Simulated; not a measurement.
Input: A basis named .json is the Basis Set Exchange file of that set.

Input:
```yaml
crystal:
  periodic: [false, false, false]
  atoms:
    - {symbol: C, position_ang: [-0.00000000, -0.00000000, -0.16050164]}
    - {symbol: H, position_ang: [0.00000000, 0.00000000, 0.96300985]}
basis:
  gaussian:
    orbitals: aug-cc-pVQZ
    fitting: {mean_field: def2-universal-jkfit, correlation: aug-cc-pVQZ-RIFIT.json}
total_charge: 1
magnetization: {spin_polarized: false}
correlation: {method: mp2, electrons: outside_noble_gas}
```

Task: What final total energy does it print?

Result: -38.00057 Eh (RI-MP2/aug-cc-pVQZ). The basis has 126 functions.
